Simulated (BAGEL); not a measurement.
# C2H2ClN (SMILES ClC1=CN1) at PBE0/aug-cc-pVDZ (density fitting with qzvpp-jkfit)

What is the energy change on altering one bond length of C2H2ClN at PBE0/aug-cc-pVDZ (density fitting with qzvpp-jkfit)? 

The calculation is run with BAGEL 1.2.2.

1 further run of the same task is left out (set aside as unsound or not needed).

## Step 1: The structure to begin with

C2H2ClN has 6 atoms, charge 0, and is taken as a singlet. SMILES: `ClC1=CN1`. Geometry: relaxed at PBE0-D4/def2-TZVP.

Bond lengths: Cl1–C2 1.663 Å, C2–C3 1.270 Å, C2–N4 1.461 Å, C3–N4 1.544 Å, C3–H5 1.072 Å, N4–H6 1.025 Å. Angles: Cl1–C2–C3 154.1°, Cl1–C2–N4 137.1°, C3–C2–N4 68.4°, C2–C3–N4 61.7°, C2–N4–C3 49.9°, C2–C3–H5 158.9°, N4–C3–H5 137.7°, C2–N4–H6 107.8°, C3–N4–H6 107.7°.

## Step 2: A single-point energy at PBE0/aug-cc-pVDZ (density fitting with qzvpp-jkfit)

File input.json:

```json
{ "bagel" : [

{
  "title" : "molecule",
  "basis" : "aug-cc-pvdz.json",
  "df_basis" : "qzvpp-jkfit",
  "angstrom" : "true",
  "geometry" : [
    { "atom" : "Cl", "xyz" : [       0.076100,       2.193100,       0.577300 ] },
    { "atom" : "C", "xyz" : [       0.049200,       0.568500,       0.225000 ] },
    { "atom" : "C", "xyz" : [       0.497800,      -0.618700,       0.274500 ] },
    { "atom" : "N", "xyz" : [      -0.896100,      -0.388000,      -0.347100 ] },
    { "atom" : "H", "xyz" : [       1.098300,      -1.449000,       0.589600 ] },
    { "atom" : "H", "xyz" : [      -0.783100,      -0.370000,      -1.365500 ] }
  ]
},

{
  "title" : "ks",
  "xc_func" : "pbe0",
  "charge" : 0
},

{
  "title" : "print",
  "file" : "orbitals.molden",
  "orbitals" : "true"
}

]}
```

The basis set aug-cc-pVDZ is read from a file made from the Basis Set Exchange's data (not shown).

Command:

```
BAGEL_NUM_THREADS=1 BAGEL input.json > input.out
```

The log of the run:

```text
* using 1 threads per process

  ===============================================================
  ===============================================================

  *** Geometry ***

  { "atom" : "Cl", "xyz" : [      0.143808,      4.144358,      1.090939 ] },
  { "atom" : "C", "xyz" : [      0.092975,      1.074309,      0.425188 ] },
  { "atom" : "C", "xyz" : [      0.940706,     -1.169174,      0.518730 ] },
  { "atom" : "N", "xyz" : [     -1.693384,     -0.733214,     -0.655924 ] },
  { "atom" : "H", "xyz" : [      2.075486,     -2.738213,      1.114183 ] },
  { "atom" : "H", "xyz" : [     -1.479845,     -0.699199,     -2.580421 ] },

  Number of auxiliary basis functions:      391

  Since a DF basis is specified, we compute 2- and 3-index integrals:
    o Being stored without compression. Storage requirement is 0.041 GB

  Number of basis functions:      114
  Number of electrons      :       38

    * METHOD: MOLECULE                             0.16

  *** Kohn-Sham DFT ***

    * Removing 10706 points whose weight is below 1.00e-10
    * Grid points: 78730

  === Nuclear Repulsion ===
   135.4102383347

       - DIIS with orbital gradients will be used.

  === KS iteration (pbe0 / aug-cc-pvdz.json) ===
      0       -567.87185357          0.09505554           0.28
      1       -553.72930671          0.16541630           0.27
      2       -550.83009081          0.13833873           0.27
      3       -561.43118718          0.17403078           0.27
      4       -591.12758687          0.03591156           0.27
      5       -591.45616571          0.02802862           0.27
      6       -591.87856285          0.01098390           0.27
      7       -591.93420071          0.00428801           0.27
      8       -591.94138915          0.00220213           0.27
      9       -591.94355875          0.00031967           0.27
     10       -591.94360153          0.00015372           0.27
     11       -591.94361664          0.00003678           0.27
     12       -591.94361721          0.00001153           0.27
     13       -591.94361724          0.00000744           0.27
     14       -591.94361727          0.00000346           0.27
     15       -591.94361728          0.00000089           0.27
     16       -591.94361728          0.00000020           0.27
     17       -591.94361728          0.00000014           0.27
     18       -591.94361728          0.00000005           0.27
     19       -591.94361728          0.00000002           0.27
     20       -591.94361728          0.00000000           0.27
    * SCF iteration converged.

    * Permanent dipole moment:
           (   -0.663398,     0.087176,     0.190350) a.u.

    * METHOD: KS                                   6.10

    * METHOD: PRINT                                0.02

  ===============================================================
```

It took 6.6 s on 1 thread of Arm Neoverse V2, shared host; peak memory 0.42 GiB.

## Step 3: The distorted shape at the same level

File job.json:

```json
{ "bagel": [

{
  "title": "molecule",
  "basis": "aug-cc-pvdz.json",
  "df_basis": "qzvpp-jkfit",
  "angstrom": true,
  "geometry": [
    { "atom": "Cl", "xyz": [      -0.404308,       2.857351,       0.325216 ] },
    { "atom": "C", "xyz": [      -0.431208,       1.232751,      -0.027084 ] },
    { "atom": "C", "xyz": [       0.017392,       0.045551,       0.022416 ] },
    { "atom": "N", "xyz": [      -1.376508,       0.276251,      -0.599184 ] },
    { "atom": "H", "xyz": [       1.098300,      -1.449000,       0.589600 ] },
    { "atom": "H", "xyz": [      -1.263508,       0.294251,      -1.617584 ] }
  ]
},

{
  "title": "ks",
  "xc_func": "pbe0"
},

{
  "title": "print",
  "file": "orbitals.molden",
  "orbitals": true
}

]}
```

The basis set aug-cc-pVDZ is read from a file made from the Basis Set Exchange's data (not shown).

Command:

```
BAGEL_NUM_THREADS=1 BAGEL job.json > job.out
```

The log of the run:

```text
* using 1 threads per process

  ===============================================================
  ===============================================================

  *** Geometry ***

  { "atom" : "Cl", "xyz" : [     -0.764031,      5.399611,      0.614569 ] },
  { "atom" : "C", "xyz" : [     -0.814865,      2.329562,     -0.051181 ] },
  { "atom" : "C", "xyz" : [      0.032866,      0.086079,      0.042360 ] },
  { "atom" : "N", "xyz" : [     -2.601223,      0.522039,     -1.132294 ] },
  { "atom" : "H", "xyz" : [      2.075486,     -2.738213,      1.114183 ] },
  { "atom" : "H", "xyz" : [     -2.387684,      0.556054,     -3.056791 ] },

  Number of auxiliary basis functions:      391

  Since a DF basis is specified, we compute 2- and 3-index integrals:
    o Being stored without compression. Storage requirement is 0.041 GB

  Number of basis functions:      114
  Number of electrons      :       38

    * METHOD: MOLECULE                             0.16

  *** Kohn-Sham DFT ***

    * Removing 10000 points whose weight is below 1.00e-10
    * Grid points: 79436

  === Nuclear Repulsion ===
   132.9053079708

       - DIIS with orbital gradients will be used.

  === KS iteration (pbe0 / aug-cc-pvdz.json) ===
      0       -568.40181788          0.09583072           0.29
      1       -553.73359122          0.15526775           0.28
      2       -550.10849478          0.16247551           0.28
      3       -566.93147716          0.16352917           0.28
      4       -587.71215251          0.06778776           0.28
      5       -591.07378212          0.03024318           0.28
      6       -591.24971974          0.03012118           0.28
      7       -591.79048110          0.00459143           0.28
      8       -591.80080625          0.00224495           0.28
      9       -591.80334534          0.00094518           0.28
     10       -591.80392027          0.00020942           0.28
     11       -591.80393717          0.00011703           0.28
     12       -591.80394567          0.00003671           0.28
     13       -591.80394679          0.00000961           0.28
     14       -591.80394685          0.00000500           0.28
     15       -591.80394687          0.00000399           0.28
     16       -591.80394688          0.00000265           0.28
     17       -591.80394689          0.00000093           0.28
     18       -591.80394689          0.00000050           0.28
     19       -591.80394689          0.00000015           0.28
     20       -591.80394689          0.00000006           0.28
     21       -591.80394689          0.00000002           0.28
     22       -591.80394689          0.00000002           0.28
     23       -591.80394689          0.00000001           0.28
    * SCF iteration converged.

    * Permanent dipole moment:
           (   -0.583228,     0.071850,     0.199647) a.u.

    * METHOD: KS                                   7.04

    * METHOD: PRINT                                0.02

  ===============================================================
```

Run time: 7.5 s. Hardware: 1 thread of Arm Neoverse V2, shared host; peak memory 0.42 GiB.

## Step 4: Summary of results

Level: PBE0/aug-cc-pVDZ (density fitting with qzvpp-jkfit).

| quantity | value |
| --- | --- |
| first shape: total energy | -591.94362 Eh |
| first shape: dipole moment | 1.77 D |
| first shape: HOMO energy | -6.35 eV |
| first shape: LUMO energy | -0.48 eV |
| first shape: HOMO–LUMO gap | 5.87 eV |
| distorted shape: total energy | -591.80395 Eh |
| distorted shape: dipole moment | 1.58 D |
| distorted shape: HOMO energy | -6.43 eV |
| distorted shape: LUMO energy | -3.39 eV |
| distorted shape: HOMO–LUMO gap | 3.04 eV |
| energy change with the C3–H5 bond stretched from 1.072 to 1.930 Å | 3.801 eV |

In words: One bond (distorted shape) is far stretched, which a spin-restricted single reference describes badly; a broken-symmetry solution may lie lower. With the C3–H5 bond stretched from 1.072 to 1.930 Å the energy rises by 3.80 eV (88 kcal/mol). The first shape isn't relaxed at this level, so the change isn't measured from a minimum. A restricted reference can't describe the breaking bond well at this length.
